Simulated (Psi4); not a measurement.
# UPBE0/def2-TZVP run of BSiH4 (SMILES [BH][SiH3])

What is the vertical doublet–quartet gap of BSiH4 at UPBE0/def2-TZVP? 

The results are computed with Psi4 1.11.

1 further run of the same task is left out (set aside as unsound or not needed).

## (1) Starting point

The species is BSiH4 (6 atoms), meant as a doublet with charge 0. As SMILES, `[BH][SiH3]`. The coordinates come from a GFN2-xTB relaxation.

Bond lengths: B1–Si2 1.908 Å, B1–H3 1.158 Å, Si2–H4 1.483 Å, Si2–H5 1.476 Å, Si2–H6 1.476 Å. Angles: B1–Si2–H4 119.8°, B1–Si2–H5 111.1°, B1–Si2–H6 111.7°, Si2–B1–H3 148.3°, H4–Si2–H5 103.5°, H4–Si2–H6 103.4°, H5–Si2–H6 106.3°.

## (2) Energy and forces at UPBE0/def2-TZVP

File bh4si.py:

```python
import psi4

psi4.set_memory(1600000000)
psi4.set_num_threads(1)
psi4.set_output_file('psi4.out', False)

m = psi4.geometry("""
0 2
B      0.938510    -0.830080     0.651420
Si    -0.268720     0.378400    -0.198310
H      1.206890    -1.921260     0.929580
H     -1.511470    -0.138420    -0.820190
H      0.392690     1.102720    -1.300860
H     -0.757900     1.408630     0.738360
symmetry c1
no_reorient
no_com
""")

options = {'basis': 'def2-TZVP', 'reference': 'uks', 'puream': True, 'e_convergence': 1e-09, 'd_convergence': 1e-08, 'scf_type': 'pk', 'dft_radial_points': 99, 'dft_spherical_points': 590, 'maxiter': 200}
psi4.set_options(options)

energy_value, wavefunction = psi4.gradient('pbe0', return_wfn=True)
psi4.oeprop(wavefunction, 'LOWDIN_CHARGES', 'MAYER_INDICES', 'WIBERG_LOWDIN_INDICES')
print('gradient / Eh bohr^-1')
print(energy_value.np.round(6))
print(f'energy = {wavefunction.energy():.10f} Eh')
```

Launch:

```
python bh4si.py
```

psi4.out:

```text
[...]
  Running in c1 symmetry.
[...]
  Nuclear repulsion =   43.128188468135619
[...]
  Multiplicity = 2
[...]
  Nalpha       = 12
  Nbeta        = 11
[...]
    Number of basis functions: 92
[...]
   @UKS iter   1:  -316.40498690940638   -4.52551e-01   3.98431e-03 DIIS/ADIIS
[...]
   @UKS iter  14:  -316.47401013678001   -2.92175e-11   6.89770e-09 DIIS
[...]
   @S^2 Observed:                7.542626261E-01
[...]
    Orbital Energies [Eh]
    ---------------------
    Alpha Occupied:
       1A    -66.228670     2A     -6.832422     3A     -5.314506
       4A     -3.648145     5A     -3.647888     6A     -3.647116
       7A     -0.584687     8A     -0.493201     9A     -0.369472
      10A     -0.363387    11A     -0.350635    12A     -0.218074
    Alpha Virtual:
      13A     -0.107495    14A      0.041314    15A      0.052125
      16A      0.065077    17A      0.067264    18A      0.090556
      19A      0.131827    20A      0.140789    21A      0.151569
      22A      0.185364    23A      0.194475    24A      0.197986
      25A      0.221139    26A      0.235952    27A      0.292281
[...]
  @UKS Final Energy:  -316.47401013678001
   => Energetics <=
    Nuclear Repulsion Energy =             43.1281884681356189
    One-Electron Energy =                -521.9980673553247925
    Two-Electron Energy =                 182.2458776482644396
    DFT Exchange-Correlation Energy =     -19.8500088978552895
    Empirical Dispersion Energy =           0.0000000000000000
    VV10 Nonlocal Energy =                  0.0000000000000000
    Total Energy =                       -316.4740101367800094
[...]
 Multipole Moments:
 ------------------------------------------------------------------------------------
     Multipole            Electronic (a.u.)      Nuclear  (a.u.)        Total (a.u.)
 ------------------------------------------------------------------------------------
 L = 1.  Multiply by 2.5417464519 to convert [e a0] to [Debye]
 Dipole X            :         -0.4443775            0.4926138            0.0482363
 Dipole Y            :         -3.2518472            3.0214264           -0.2304208
 Dipole Z            :          0.0035965            0.0522509            0.0558475
 Magnitude           :                                                    0.2419492
[...]
  -Total Gradient:
     Atom            X                  Y                   Z
    ------   -----------------  -----------------  -----------------
       1       -0.009163255681    -0.002444561319    -0.004971489944
       2        0.018735632315    -0.012961013064     0.011920466534
       3       -0.003708194845     0.013868705392    -0.003726262904
       4        0.003214019231     0.005766948158     0.001025344087
       5       -0.007338325913    -0.001376121606     0.002772767207
       6       -0.001739700286    -0.002854137798    -0.007020810862
[...]
```

The script printed:

```text
gradient / Eh bohr^-1
[[-0.009163 -0.002445 -0.004971]
 [ 0.018736 -0.012961  0.01192 ]
 [-0.003708  0.013869 -0.003726]
 [ 0.003214  0.005767  0.001025]
 [-0.007338 -0.001376  0.002773]
 [-0.00174  -0.002854 -0.007021]]
energy = -316.4740101368 Eh
```

Run time: 20 s. Hardware: 1 thread of AMD EPYC 9R45 (Zen 5), shared host; peak memory 0.77 GiB.

## (3) The quartet: the energy at UPBE0/def2-TZVP

File bh4si.in:

```
memory 1.6 GB

molecule geom {
  0 4
  B      0.938510    -0.830080     0.651420
  Si    -0.268720     0.378400    -0.198310
  H      1.206890    -1.921260     0.929580
  H     -1.511470    -0.138420    -0.820190
  H      0.392690     1.102720    -1.300860
  H     -0.757900     1.408630     0.738360
  symmetry c1
  no_reorient
  no_com
}

set {
  basis                def2-TZVP
  reference            uks
  puream               true
  e_convergence        1e-09
  d_convergence        1e-08
  scf_type             pk
  dft_radial_points    99
  dft_spherical_points 590
  maxiter              200
}

result, w = energy('pbe0', return_wfn=True)
oeprop(w, 'LOWDIN_CHARGES', 'MULLIKEN_CHARGES', 'QUADRUPOLE')
```

Launch:

```
psi4 -n 1 bh4si.in bh4si.out
```

bh4si.out:

```text
[...]
  Running in c1 symmetry.
[...]
  Nuclear repulsion =   43.128188468135619
[...]
  Multiplicity = 4
[...]
  Nalpha       = 13
  Nbeta        = 10
[...]
    Number of basis functions: 92
[...]
   @UKS iter   1:  -316.13852745196300   -1.86092e-01   5.13803e-03 ADIIS/DIIS
[...]
   @UKS iter  15:  -316.33311936251812   -1.62572e-11   7.83867e-09 DIIS
[...]
   @S^2 Observed:                3.757101859E+00
[...]
    Orbital Energies [Eh]
    ---------------------
    Alpha Occupied:
       1A    -66.290059     2A     -6.817979     3A     -5.370171
       4A     -3.709166     5A     -3.701625     6A     -3.701458
       7A     -0.633639     8A     -0.514232     9A     -0.412574
      10A     -0.399615    11A     -0.385175    12A     -0.222037
      13A     -0.209993
    Alpha Virtual:
      14A      0.025532    15A      0.031484    16A      0.048525
      17A      0.049733    18A      0.088545    19A      0.124508
      20A      0.129909    21A      0.138141    22A      0.170969
      23A      0.182382    24A      0.182981    25A      0.199607
[...]
  @UKS Final Energy:  -316.33311936251812
   => Energetics <=
    Nuclear Repulsion Energy =             43.1281884681356189
    One-Electron Energy =                -521.1694831855375014
    Two-Electron Energy =                 181.5416631174551583
    DFT Exchange-Correlation Energy =     -19.8334877625713553
    Empirical Dispersion Energy =           0.0000000000000000
    VV10 Nonlocal Energy =                  0.0000000000000000
    Total Energy =                       -316.3331193625180617
[...]
 Multipole Moments:
 ------------------------------------------------------------------------------------
     Multipole            Electronic (a.u.)      Nuclear  (a.u.)        Total (a.u.)
 ------------------------------------------------------------------------------------
 L = 1.  Multiply by 2.5417464519 to convert [e a0] to [Debye]
 Dipole X            :         -0.8313861            0.4926138           -0.3387723
 Dipole Y            :         -2.7838156            3.0214264            0.2376108
 Dipole Z            :         -0.2824255            0.0522509           -0.2301746
 Magnitude           :                                                    0.4735039
 L = 2.  Multiply by 1.3450342976 to convert [e a0^2] to [Debye ang]
 Quadrupole XX       :        -53.3306286           35.2988835          -18.0317451
 Quadrupole XY       :         28.3117501          -28.7930256           -0.4812754
[...]
  Mulliken Charges: (a.u.)
   Center  Symbol    Alpha    Beta     Spin     Total
       1     B     3.73303  1.55918  2.17385 -0.29221
       2    SI     7.17693  6.71007  0.46687  0.11300
       3     H     0.47349  0.39196  0.08153  0.13455
       4     H     0.53293  0.47173  0.06120 -0.00466
       5     H     0.54272  0.43265  0.11007  0.02464
       6     H     0.54090  0.43441  0.10649  0.02468
   Total alpha = 13.00000, Total beta = 10.00000, Total charge = -0.00000
  Lowdin Charges: (a.u.)
   Center  Symbol    Alpha    Beta     Spin     Total
[...]
```

It took 19 s on 1 thread of AMD EPYC 9R45 (Zen 5), shared host; peak memory 0.77 GiB.

## (4) Outcome

At UPBE0/def2-TZVP:

```
                                        quantity          value
                           doublet: total energy  -316.47401 Eh
                          doublet: dipole moment         0.61 D
     doublet: HOMO energy (highest over α and β)       -5.93 eV
      doublet: LUMO energy (lowest over α and β)       -2.93 eV
                                   doublet: ⟨S²⟩          0.754
               doublet: largest force on an atom     1.322 eV/Å
                           quartet: total energy  -316.33312 Eh
                          quartet: dipole moment         1.20 D
     quartet: HOMO energy (highest over α and β)       -5.71 eV
                                   quartet: ⟨S²⟩          3.757
vertical energy of the quartet above the doublet       3.834 eV
```

At this shape the quartet lies 3.83 eV (370 kJ/mol) above the doublet. The largest force (doublet) is 1.32 eV/Å: the shape isn't a stationary point for this species at this level. Mulliken charges (quartet) run from -0.29 on B1 to +0.13 on H3.
